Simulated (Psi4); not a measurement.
**M06-L/cc-pVDZ run of C3H8O2 (dimethoxymethane)**

Aim: the energy change on altering one bond length of C3H8O2 (dimethoxymethane) at M06-L/cc-pVDZ, from 2 runs. 

The calculation is run with Psi4 1.11.

2 further runs of the same task are left out: 2 set aside as unsound or not needed.

## (1) The molecule

The species is C3H8O2 (13 atoms), meant as a singlet with charge 0. SMILES: `COCOC`. The shape is that of a PBE0-D4/def2-TZVP optimisation. This is one conformer, not always the lowest.

Bond lengths: C1–O2 1.409 Å, O2–C3 1.392 Å, C3–O4 1.392 Å, O4–C5 1.409 Å, C1–H6 1.090 Å, C1–H7 1.098 Å, C1–H8 1.095 Å, C3–H9 1.098 Å, C3–H10 1.098 Å, C5–H11 1.090 Å, C5–H12 1.098 Å, C5–H13 1.095 Å. Some angles: C1–O2–C3 113.2°, O2–C3–O4 113.9°, C3–O4–C5 113.2°, O2–C1–H6 107.2°, O2–C1–H7 110.9°, O2–C1–H8 111.8°, O2–C3–H9 110.9°, O2–C3–H10 105.4°, O4–C3–H9 105.4°, O4–C3–H10 110.9°.

## (2) A single-point energy at M06-L/cc-pVDZ

File input.in:

```
memory 1.6 GB

molecule molecule1 {
  0 1
  C     -1.024400    -0.789300     1.349800
  O      0.262200    -0.255300     1.139700
  C      0.811400    -0.614800    -0.087400
  O      0.154100    -0.062300    -1.182600
  C      0.296400     1.336700    -1.267600
  H     -1.339600    -0.485400     2.347600
  H     -1.007500    -1.886200     1.298200
  H     -1.743500    -0.416400     0.613700
  H      0.761800    -1.701400    -0.234500
  H      1.856200    -0.280600    -0.049300
  H     -0.214200     1.657300    -2.175200
  H      1.355300     1.620400    -1.333200
  H     -0.147600     1.842600    -0.404500
  symmetry c1
}

set basis cc-pVDZ
set reference rks
set puream true
set e_convergence 1e-09
set d_convergence 1e-08
set scf_type pk
set dft_radial_points 99
set dft_spherical_points 590

result, w = energy("m06-l", return_wfn=True)
oeprop(w, "QUADRUPOLE", "MAYER_INDICES", "WIBERG_LOWDIN_INDICES")
```

Launch:

```
psi4 -i input.in -o input.out -n 1
```

input.out, cut to the lines that bear on the results:

```text
[...]
  Running in c1 symmetry.
[...]
  Nuclear repulsion =  199.378638900933083
[...]
  Multiplicity = 1
[...]
  Nalpha       = 21
  Nbeta        = 21
[...]
    Number of basis functions: 110
[...]
   @RKS iter   1:  -269.22207706002723   -3.75714e-01   6.90950e-03 ADIIS/DIIS
[...]
   @RKS iter  13:  -269.52427055103499   -3.97904e-13   8.50418e-10 DIIS
[...]
    Orbital Energies [Eh]
    ---------------------
    Doubly Occupied:
       1A    -18.976378     2A    -18.976363     3A    -10.141923
       4A    -10.095720     5A    -10.095708     6A     -1.043932
       7A     -0.987042     8A     -0.692355     9A     -0.650754
      10A     -0.572111    11A     -0.469162    12A     -0.458607
      13A     -0.456706    14A     -0.396614    15A     -0.388250
      16A     -0.376891    17A     -0.338431    18A     -0.317323
      19A     -0.264599    20A     -0.235162    21A     -0.229706
[...]
  @RKS Final Energy:  -269.52427055103499
   => Energetics <=
    Nuclear Repulsion Energy =            199.3786389009330833
    One-Electron Energy =                -761.6862861682285484
    Two-Electron Energy =                 329.2931479486643980
    DFT Exchange-Correlation Energy =     -36.5097712324039065
    Empirical Dispersion Energy =           0.0000000000000000
    VV10 Nonlocal Energy =                  0.0000000000000000
    Total Energy =                       -269.5242705510349879
[...]
 Multipole Moments:
 ------------------------------------------------------------------------------------
     Multipole            Electronic (a.u.)      Nuclear  (a.u.)        Total (a.u.)
 ------------------------------------------------------------------------------------
 L = 1.  Multiply by 2.5417464519 to convert [e a0] to [Debye]
 Dipole X            :          1.0828148           -1.1557573           -0.0729425
 Dipole Y            :         -0.8183071            0.8734651            0.0551581
 Dipole Z            :         -0.1183209            0.1263321            0.0080112
 Magnitude           :                                                    0.0917998
 L = 2.  Multiply by 1.3450342976 to convert [e a0^2] to [Debye ang]
 Quadrupole XX       :       -104.0954678           82.2587896          -21.8366782
 Quadrupole XY       :        -24.3580116           24.4698232            0.1118116
[...]
```

It took 58 s on 1 thread of Intel Xeon 6975P-C (Granite Rapids), shared host; peak memory 0.61 GiB.

## (3) The distorted shape, same level

File input.in:

```
memory 1600 MB

molecule system {
  0 1
  C     -2.278119    -1.190327     1.304081
  O     -0.991519    -0.656327     1.093981
  C     -0.442319    -1.015827    -0.133119
  O     -1.099619    -0.463327    -1.228319
  C     -0.957319     0.935673    -1.313319
  H     -2.593319    -0.886427     2.301881
  H     -2.261219    -2.287227     1.252481
  H     -2.997219    -0.817427     0.567981
  H     -0.491919    -2.102427    -0.280219
  H      1.856200    -0.280600    -0.049300
  H     -1.467919     1.256273    -2.220919
  H      0.101581     1.219373    -1.378919
  H     -1.401319     1.441573    -0.450219
  symmetry c1
}

set basis cc-pVDZ
set puream true
set e_convergence 1e-09
set d_convergence 1e-08
set scf_type pk
set dft_radial_points 99
set dft_spherical_points 590

e, wfn = energy("m06-l", return_wfn=True)
oeprop(wfn, "DIPOLE", "QUADRUPOLE", "MAYER_INDICES", title="M06-L")
```

Launch:

```
psi4 input.in input.out -n 1
```

input.out, cut to the lines that bear on the results:

```text
[...]
  Running in c1 symmetry.
[...]
  Nuclear repulsion =  195.453959079594654
[...]
  Multiplicity = 1
[...]
  Nalpha       = 21
  Nbeta        = 21
[...]
    Number of basis functions: 110
[...]
   @RKS iter   1:  -268.91134369643908   -2.95577e-01   7.68592e-03 DIIS/ADIIS
[...]
   @RKS iter  15:  -269.36803773524684   -3.58114e-12   1.35712e-09 DIIS
[...]
    Orbital Energies [Eh]
    ---------------------
    Doubly Occupied:
       1A    -19.028559     2A    -19.005483     3A    -10.196999
       4A    -10.118342     5A    -10.112348     6A     -1.075358
       7A     -1.018551     8A     -0.707561     9A     -0.671096
      10A     -0.577479    11A     -0.491221    12A     -0.482005
      13A     -0.449190    14A     -0.414444    15A     -0.407781
      16A     -0.389887    17A     -0.341600    18A     -0.327775
      19A     -0.270353    20A     -0.255108    21A     -0.212942
[...]
  @RKS Final Energy:  -269.36803773524684
   => Energetics <=
    Nuclear Repulsion Energy =            195.4539590795946538
    One-Electron Energy =                -752.9083823031000975
    Two-Electron Energy =                 324.3525281068088475
    DFT Exchange-Correlation Energy =     -36.2661426185501981
    Empirical Dispersion Energy =           0.0000000000000000
    VV10 Nonlocal Energy =                  0.0000000000000000
    Total Energy =                       -269.3680377352468440
[...]
 Multipole Moments:
 ------------------------------------------------------------------------------------
     Multipole            Electronic (a.u.)      Nuclear  (a.u.)        Total (a.u.)
 ------------------------------------------------------------------------------------
 L = 1.  Multiply by 2.5417464519 to convert [e a0] to [Debye]
 Dipole X            :         -1.0546739           -0.1051941           -1.1598680
 Dipole Y            :         -1.2151165            1.2095087           -0.0056078
 Dipole Z            :         -0.2342934            0.1646426           -0.0696508
 Magnitude           :                                                    1.1619709
 L = 2.  Multiply by 1.3450342976 to convert [e a0^2] to [Debye ang]
 Quadrupole XX       :       -130.8888300          103.6129069          -27.2759231
 Quadrupole XY       :        -27.5655025           27.8078246            0.2423221
[...]
```

Run time: 63 s. Hardware: 1 thread of Intel Xeon 6975P-C (Granite Rapids), shared host; peak memory 0.61 GiB.

## (4) Results

At M06-L/cc-pVDZ:

| quantity | value |
| --- | --- |
| first shape: total energy | -269.52427 Eh |
| first shape: dipole moment | 0.23 D |
| first shape: HOMO energy | -6.25 eV |
| first shape: LUMO energy | 2.04 eV |
| first shape: HOMO–LUMO gap | 8.29 eV |
| distorted shape: total energy | -269.36804 Eh |
| distorted shape: dipole moment | 2.95 D |
| distorted shape: HOMO energy | -5.79 eV |
| distorted shape: LUMO energy | -3.33 eV |
| distorted shape: HOMO–LUMO gap | 2.46 eV |
| energy change with the C3–H10 bond stretched from 1.098 to 2.415 Å | 4.251 eV |

What this shows: One bond (distorted shape) is far stretched, which a spin-restricted single reference describes badly; a broken-symmetry solution may lie lower. With the C3–H10 bond stretched from 1.098 to 2.415 Å the energy rises by 4.25 eV (410 kJ/mol). The first shape isn't relaxed at this level, so the change isn't measured from a minimum. A restricted reference can't describe the breaking bond well at this length.
